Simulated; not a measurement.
in.yaml

```yaml
crystal:
  periodic: [false, false, false]
  atoms:
    - {symbol: Al, position_ang: [0.084376, 0.005225, 1.749764]}
    - {symbol: C, position_ang: [-0.080498, 0.013599, -0.086342]}
    - {symbol: P, position_ang: [-0.003878, -0.018825, -1.663422]}
basis:
  gaussian: {orbitals: cc-pVDZ}
magnetization: {spin_polarized: true, initial_magnetization: 3}
hamiltonian: {xc: {name: r2SCAN}}
correlation: {method: bccd_t, electrons: outside_noble_gas}
scf: {omitted_lower_state_checks: [cluster_reference]}
```

```sh
$ dft run in.yaml --threads 1 --pin off --events-out ev --progress --plain --max-ram 2393MiB
```

Problem. One thing in this input was set wrong on purpose, beside settings that are merely unusual. What is the gravest fault, and what does the program do?

Solution. Multiplicity of wrong parity. How the run ends: refused.
```
Error: a molecule whose nuclei and cores have a total charge of 34 cannot have a net charge of 0 together with 3 unpaired electrons
```

Timing: the BCCD(T)/cc-pVDZ run behind this (3 atoms in its input) lasted 0.03 s of wall time on one thread of Arm Neoverse V2. The host was shared, so the time is rough. The program was a development build.
